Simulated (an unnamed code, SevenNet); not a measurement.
**1T (CdI2-type) TaS2: properties by level of theory**

| level (code) | equilibrium lattice constant a (Å) | lattice parameter c (Å) |
|---|---|---|
| SevenNet-0 (SevenNet) | [?] | [?] |
| PBE+SOC (unnamed code) | [?] | 6.837 |
| PBEsol (unnamed code) | [?] | [?] |
| PBE0 (unnamed code) | 3.355 | 6.537 |

Task: Fill in the missing entries.

Result: 
- SevenNet-0 (SevenNet), equilibrium lattice constant a (Å): 3.374
- SevenNet-0 (SevenNet), lattice parameter c (Å): 6.666
- PBE+SOC (unnamed code), equilibrium lattice constant a (Å): 3.381
- PBEsol (unnamed code), equilibrium lattice constant a (Å): 3.320
- PBEsol (unnamed code), lattice parameter c (Å): 5.939

Caveats: the cell comes from a level without a dispersion term, which matters for the spacing of layers, chains or molecules (PBE+SOC, PBEsol, PBE0, and SevenNet-0 through its PBE and PBE+U training data). The unnamed code's density-functional and Hartree–Fock values are scalar-relativistic unless marked +SOC, with PAW data made under PBE.

Static lattice: no zero-point or thermal effects. All rows are for the undistorted three-atom cell, which leaves out the charge-density wave that 1T-TaS2 forms in reality.
